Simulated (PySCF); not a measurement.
**B2PLYP/STO-3G run of NOF (nitrosyl fluoride)**

What is the vertical ionisation energy of NOF (nitrosyl fluoride) at B2PLYP/STO-3G? 

Program for the calculation: PySCF 2.14.0.

23 further runs of the same task are left out: 8 that didn't finish, 15 set aside as unsound or not needed.

## 1. The structure to begin with

NOF: 3 atoms, total charge 0, spin state singlet. SMILES: `O=NF`. The coordinates come from a GFN2-xTB relaxation.

Bond lengths: O1–N2 1.139 Å, N2–F3 1.492 Å. Angles: O1–N2–F3 111.3°.

## 2. A single-point energy at B2PLYP/STO-3G

Input file input.py:

```python
from pyscf import gto, dft, mp

mol = gto.Mole()
mol.atom = [
    ('O', (0.881240, 0.243070, 0.511850)),
    ('N', (0.147270, -0.481640, 0.029090)),
    ('F', (-1.028520, 0.238580, -0.540950)),
]
mol.max_memory = 1860
mol.spin = 0
mol.verbose = 3
mol.basis = 'sto-3g'
mol.build()

mf = dft.RKS(mol, xc='0.53*HF + 0.47*B88, 0.73*LYP')
mf.conv_tol = 1e-10
mf.grids.level = 5
mf.kernel()
if not mf.converged:
    mf = mf.newton().run(mf.mo_coeff, mf.mo_occ)

pt = mp.MP2(mf, frozen=3).run()
etot = mf.e_tot + 0.27 * pt.e_corr
print('PT2 part  %.8f' % (0.27 * pt.e_corr))
print(f'total energy: {etot:.8f} hartree')
```

Run with:

```sh
$ OMP_NUM_THREADS=1 python input.py
```

The log of the run:

```text
converged SCF energy = -226.160634977272
E(RMP2) = -226.384424912863  E_corr = -0.223789935590845
E(SCS-RMP2) = -226.386279544595  E_corr = -0.225644567323751
PT2 part  -0.06042328
total energy: -226.22105826 hartree
```

It took 1.1 s on 1 thread of AMD EPYC 9R45 (Zen 5), shared host; peak memory 0.18 GiB.

## 3. The doublet cation

Input file mol.xyz:

```xyz
3
FNO
O      0.881240     0.243070     0.511850
N      0.147270    -0.481640     0.029090
F     -1.028520     0.238580    -0.540950
```

Input file calc.py:

```python
from pyscf import gto, dft, mp

mol = gto.M(
    atom='mol.xyz',
    spin=1,
    verbose=3,
    max_memory=1860,
    charge=1,
    basis='sto-3g',
)

myscf = dft.UKS(mol, xc='0.53*HF + 0.47*B88, 0.73*LYP')
myscf.conv_tol = 1e-10
myscf.grids.level = 5
myscf.kernel()
if not myscf.converged:
    myscf = myscf.newton().run(myscf.mo_coeff, myscf.mo_occ)

pt = mp.MP2(myscf, frozen=3).run()
e_final = myscf.e_tot + 0.27 * pt.e_corr
print('PT2 part  %.8f' % (0.27 * pt.e_corr))
print(f'total energy: {e_final:.8f} hartree')
```

Run with:

```sh
$ OMP_NUM_THREADS=1 python calc.py
```

The log of the run:

```text
converged SCF energy = -225.807878379287  <S^2> = 0.80682225  2S+1 = 2.0560372
E(UMP2) = -226.062258683752  E_corr = -0.254380304464717
E(SCS-UMP2) = -226.053563164971  E_corr = -0.245684785684264
PT2 part  -0.06868268
total energy: -225.87656106 hartree
```

Run time: 2.4 s. Hardware: 1 thread of AMD EPYC 9R45 (Zen 5), shared host; peak memory 0.18 GiB.

## 4. What came out

At B2PLYP/STO-3G, 3 core orbitals frozen:

```
                                                                quantity          value
                                               singlet NOF: total energy  -226.22106 Eh
                                   singlet NOF: dipole moment (SCF part)         0.36 D
                          singlet NOF: HOMO energy (SCF part's orbitals)       -6.98 eV
                          singlet NOF: LUMO energy (SCF part's orbitals)        2.18 eV
                        singlet NOF: HOMO–LUMO gap (SCF part's orbitals)        9.17 eV
                                            doublet cation: total energy  -225.87656 Eh
doublet cation: HOMO energy (SCF part's orbitals) (highest over α and β)      -21.08 eV
 doublet cation: LUMO energy (SCF part's orbitals) (lowest over α and β)      -12.17 eV
                                                    doublet cation: ⟨S²⟩          0.807
                      vertical ionisation energy (to the doublet cation)       9.374 eV
```

What this shows: Removing an electron at fixed nuclei costs 9.37 eV (216 kcal/mol). −ε(HOMO) before ionisation, 6.98 eV, is 2.39 eV below this ionisation energy. In a minimal basis such a difference can be off by several eV, whatever the method. Mulliken charges (doublet cation) run from +0.27 on F3 to +0.44 on N2.
